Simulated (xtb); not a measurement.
xtb input (GFN-FF):

```bash
xtb mol.xyz --gfnff --opt tight --chrg 0 --uhf 0
```
mol.xyz:
```
9

C      1.17178753    -0.40786818     0.00814112
C      0.00377973     0.55379578    -0.00922938
O     -1.19926796    -0.21360277     0.00218953
H     -1.95146033     0.38657997    -0.00867812
H      0.04636729     1.21437980     0.86589957
H      0.04839412     1.18483951    -0.90579449
H      2.11638052     0.13933088     0.00009803
H      1.13951779    -1.03119502     0.90289190
H      1.14154074    -1.06067865    -0.86540354
```

End of the output:

```
         :::::::::::::::::::::::::::::::::::::::::::::::::::::
         ::                     SUMMARY                     ::
         :::::::::::::::::::::::::::::::::::::::::::::::::::::
         :: total energy              -1.219160159998 Eh    ::
         :: gradient norm              0.000103969330 Eh/a0 ::
         ::.................................................::
         :: bond energy               -1.224876291832 Eh    ::
         :: angle energy               0.001546106306 Eh    ::
         :: torsion energy             0.000006183607 Eh    ::
         :: repulsion energy           0.068583492696 Eh    ::
         :: electrostat energy        -0.061886432327 Eh    ::
         :: dispersion energy         -0.002411489540 Eh    ::
         :: HB energy                  0.000000000000 Eh    ::
         :: XB energy                  0.000000000000 Eh    ::
         :: bonded atm energy         -0.000121728908 Eh    ::
         :: external energy            0.000000000000 Eh    ::
         :: add. restraining           0.000000000000 Eh    ::
         :: total charge               0.000000000000 e     ::
         :::::::::::::::::::::::::::::::::::::::::::::::::::::

           -------------------------------------------------
          |                Property Printout                |
           -------------------------------------------------

molecular dipole:
                 x           y           z       tot (Debye)
 q only:        0.385       0.425      -0.007       1.457
           -------------------------------------------------
          |                Geometry Summary                 |
           -------------------------------------------------

      molecular mass/u    :       46.0685212
   center of mass at/Å    :       -0.0575527      -0.0136819       0.0001623
  moments of inertia/u·Å² :        0.1356165E+02   0.5610711E+02   0.6343432E+02
rotational constants/cm⁻¹ :        0.1243037E+01   0.3004545E+00   0.2657494E+00

 * 8 selected distances

     #   Z          #   Z                                           value/Å
     1   6 C        2   6 C                                       1.5147717 (max)
     2   6 C        3   8 O                                       1.4154927
     3   8 O        4   1 H                                       0.9851666 (min)
     2   6 C        5   1 H                                       1.0987860
Note: The following floating-point exceptions are signalling: IEEE_UNDERFLOW_FLAG IEEE_DENORMAL
normal termination of xtb
     2   6 C        6   1 H                                       1.0987860
     1   6 C        7   1 H                                       1.0916898
     1   6 C        8   1 H                                       1.0903681
     1   6 C        9   1 H                                       1.0903681

 * 4 distinct bonds (by element types)

   Z      Z             #   av. dist./Å        max./Å        min./Å
   1 H    6 C           5     1.0939996     1.0987860     1.0903681
   6 C    6 C           1     1.5147717     1.5147717     1.5147717
   1 H    8 O           1     0.9851666     0.9851666     0.9851666
   6 C    8 O           1     1.4154927     1.4154927     1.4154927

optimized geometry written to: xtbopt.xyz

           -------------------------------------------------
          | TOTAL ENERGY               -1.219160159998 Eh   |
          | GRADIENT NORM               0.000103969330 Eh/α |
           -------------------------------------------------
########################################################################
[WARNING] Runtime exception occurred
-1- gfnff_setup: Could not read topology file.
########################################################################

------------------------------------------------------------------------
------------------------------------------------------------------------
 total:
 SCF:
 ANC optimizer:
```
